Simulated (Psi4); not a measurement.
# C2H6B (SMILES [BH]CC) at UB3LYP/6-31G(d) (spherical functions)

Aim: the vertical electron affinity of C2H6B at UB3LYP/6-31G* (spherical functions), from 2 runs. 

The results are computed with Psi4 1.11.

### Step 1. The structure to begin with

The species is C2H6B (9 atoms), meant as a doublet with charge 0. SMILES: `[BH]CC`. The coordinates come from a PBE0-D4/def2-TZVP relaxation. This is one conformer, not always the lowest.

Bond lengths: B1–C2 1.537 Å, C2–C3 1.524 Å, B1–H4 1.197 Å, C2–H5 1.103 Å, C2–H6 1.103 Å, C3–H7 1.093 Å, C3–H8 1.092 Å, C3–H9 1.092 Å. Some angles: B1–C2–C3 119.1°, B1–C2–H5 105.7°, B1–C2–H6 105.7°, C3–C2–H5 110.9°, C3–C2–H6 110.9°, C2–B1–H4 127.6°, C2–C3–H7 111.8°, C2–C3–H8 110.9°, C2–C3–H9 110.9°, H5–C2–H6 103.0°.

### Step 2. Energy and gradient at UB3LYP/6-31G(d) (spherical functions)

Input file input.inp:

```
memory 1600 MB

molecule {
  0 2
  B
  C 1 R2
  C 2 R3 1 A3
  H 1 R4 2 A4 3 D4
  H 2 R5 3 A5 1 D5
  H 2 R6 5 A6 1 D6
  H 3 R7 2 A7 6 D7
  H 3 R8 7 A8 2 D8
  H 3 R9 8 A9 7 D9

  R2 = 1.53682
  R3 = 1.524455
  A3 = 119.14485
  R4 = 1.19658
  A4 = 127.6243
  D4 = -179.98997
  R5 = 1.103463
  A5 = 110.9174
  D5 = -123.07591
  R6 = 1.103446
  A6 = 103.03579
  D6 = -110.75532
  R7 = 1.092731
  A7 = 111.75631
  D7 = -56.91582
  R8 = 1.091918
  A8 = 107.90617
  D8 = 122.23451
  R9 = 1.091899
  A9 = 107.21571
  D9 = -115.9915
  units angstrom
  symmetry c1
}

set {
  basis                6-31G*
  reference            uks
  puream               true
  e_convergence        1e-09
  d_convergence        1e-08
  scf_type             pk
  dft_radial_points    99
  dft_spherical_points 590
  maxiter              200
}

gradient("b3lyp")
print_variables()
```

Command:

```bash
psi4 input.inp input.out -n 1
```

input.out:

```text
[...]
  Running in c1 symmetry.
[...]
  Nuclear repulsion =   63.154067832884714
[...]
  Multiplicity = 2
[...]
  Nalpha       = 12
  Nbeta        = 11
[...]
    Number of basis functions: 54
[...]
   @UKS iter   1:  -104.31627458522306   -3.73059e-01   1.28322e-02 DIIS/ADIIS
[...]
   @UKS iter  12:  -104.58008140104894   -5.11591e-13   2.97810e-09 DIIS
[...]
   @S^2 Observed:                7.510926392E-01
[...]
  @UKS Final Energy:  -104.58008140104894
   => Energetics <=
    Nuclear Repulsion Energy =             63.1540678328847136
    One-Electron Energy =                -263.6433907127629936
    Two-Electron Energy =                 109.7833838614855893
    DFT Exchange-Correlation Energy =     -13.8741423826562595
    Empirical Dispersion Energy =           0.0000000000000000
    VV10 Nonlocal Energy =                  0.0000000000000000
    Total Energy =                       -104.5800814010489432
[...]
 Multipole Moments:
 ------------------------------------------------------------------------------------
     Multipole            Electronic (a.u.)      Nuclear  (a.u.)        Total (a.u.)
 ------------------------------------------------------------------------------------
 L = 1.  Multiply by 2.5417464519 to convert [e a0] to [Debye]
 Dipole X            :          0.0001037           -0.0001110           -0.0000073
 Dipole Y            :          0.6954437           -0.5316558            0.1637878
 Dipole Z            :         -2.9378215            3.2976765            0.3598550
 Magnitude           :                                                    0.3953758
[...]
  -Total Gradient:
     Atom            X                  Y                   Z
    ------   -----------------  -----------------  -----------------
       1       -0.000001641890     0.001883216186     0.007194056325
       2       -0.000024603257    -0.005794457060    -0.000737610863
       3        0.000013715885     0.003164740817    -0.001866667752
       4       -0.000000837109    -0.000879418105    -0.000268181257
       5       -0.001758347726    -0.000772732472    -0.001186309479
       6        0.001773653228    -0.000773768570    -0.001197494782
       7       -0.000009093125     0.000046006603    -0.002604060181
       8       -0.001933567454     0.001554460609     0.000329812542
       9        0.001940723640     0.001571013378     0.000337773092
[...]
```

Run time: 16 s. Hardware: 1 thread of Intel Xeon 6975P-C (Granite Rapids), shared host; peak memory 0.99 GiB.

### Step 3. The singlet anion

Input file calc.inp:

```
memory 1600 mb

molecule mol {
  -1 1
  B     -1.415300     0.517300    -0.623600
  C      0.077500     0.346900    -0.300600
  C      0.504700    -0.731500     0.688600
  H     -1.915600     1.307200    -1.370300
  H      0.580700     0.211000    -1.273200
  H      0.428600     1.341200     0.024500
  H      1.588300    -0.746200     0.828800
  H      0.197300    -1.721000     0.344100
  H      0.042200    -0.571000     1.664600
  symmetry c1
}

set {
  basis 6-31G*
  puream true
  e_convergence 1e-09
  d_convergence 1e-08
  scf_type pk
  dft_radial_points 99
  dft_spherical_points 590
}

result, w = gradient("b3lyp", return_wfn=True)
oeprop(w, "QUADRUPOLE", "DIPOLE", "MAYER_INDICES")
```

Command:

```bash
psi4 calc.inp calc.out -n 1
```

calc.out, cut to the lines that bear on the results:

```text
[...]
  Running in c1 symmetry.
[...]
  Nuclear repulsion =   63.154065235926765
[...]
  Multiplicity = 1
[...]
  Nalpha       = 12
  Nbeta        = 12
[...]
    Number of basis functions: 54
[...]
   @RKS iter   1:  -104.10549471317147   -1.62279e-01   1.50514e-02 DIIS/ADIIS
[...]
   @RKS iter  11:  -104.51951413294692   -2.88480e-12   5.41196e-09 DIIS
[...]
    Orbital Energies [Eh]
    ---------------------
    Doubly Occupied:
       1A     -9.970487     2A     -9.940597     3A     -6.437779
       4A     -0.547159     5A     -0.415205     6A     -0.236190
       7A     -0.229774     8A     -0.189527     9A     -0.148261
      10A     -0.145746    11A     -0.075476    12A      0.152096
[...]
  @RKS Final Energy:  -104.51951413294692
   => Energetics <=
    Nuclear Repulsion Energy =             63.1540652359267654
    One-Electron Energy =                -268.8448352690684828
    Two-Electron Energy =                 115.2533119813868439
    DFT Exchange-Correlation Energy =     -14.0820560811920501
    Empirical Dispersion Energy =           0.0000000000000000
    VV10 Nonlocal Energy =                  0.0000000000000000
    Total Energy =                       -104.5195141329469237
[...]
  -Total Gradient:
     Atom            X                  Y                   Z
    ------   -----------------  -----------------  -----------------
       1        0.043990710296     0.037438091161    -0.027480203954
       2       -0.003570595629    -0.022619491704     0.019318101541
       3       -0.000550471700    -0.001163569017     0.000929722819
       4       -0.015061289606    -0.019073319531     0.014859406461
       5       -0.011639203070     0.006568689094     0.004866339400
       6       -0.010054142557    -0.005179768528    -0.008626495765
       7       -0.012636968893     0.001040628722    -0.002373683509
       8        0.004453790718     0.003719288759     0.001815360170
       9        0.005069342752    -0.000731445137    -0.003307632202
[...]
 Multipole Moments:
 ------------------------------------------------------------------------------------
[...]
```

Run time: 11 s. Hardware: 1 thread of Intel Xeon 6975P-C (Granite Rapids), shared host; peak memory 0.99 GiB.

### Step 4. What came out

Level: UB3LYP/6-31G* (spherical functions).

| quantity | value |
| --- | --- |
| doublet C2H6B: total energy | -104.58008 Eh |
| doublet C2H6B: dipole moment | 1.00 D |
| doublet C2H6B: HOMO energy (highest over α and β) | -4.83 eV |
| doublet C2H6B: LUMO energy (lowest over α and β) | -1.21 eV |
| doublet C2H6B: ⟨S²⟩ | 0.751 |
| doublet C2H6B: largest force on an atom | 0.382 eV/Å |
| singlet anion: total energy | -104.51951 Eh |
| singlet anion: HOMO energy | 4.14 eV |
| singlet anion: LUMO energy | 6.26 eV |
| singlet anion: HOMO–LUMO gap (to an unbound level, set by the basis) | 2.12 eV |
| singlet anion: largest force on an atom | 3.289 eV/Å |
| vertical electron affinity (to the singlet anion) | -1.648 eV |

What this shows: The anion lies 1.65 eV (38 kcal/mol) above the neutral: the electron isn't bound at this level, and such a value depends on the basis. Without diffuse functions anions come out too high. The largest force (doublet C2H6B) is 0.38 eV/Å: the shape isn't a stationary point for this species at this level. The HOMO (singlet anion) lies at positive energy, 4.14 eV; only total energies tell whether the electron is bound.
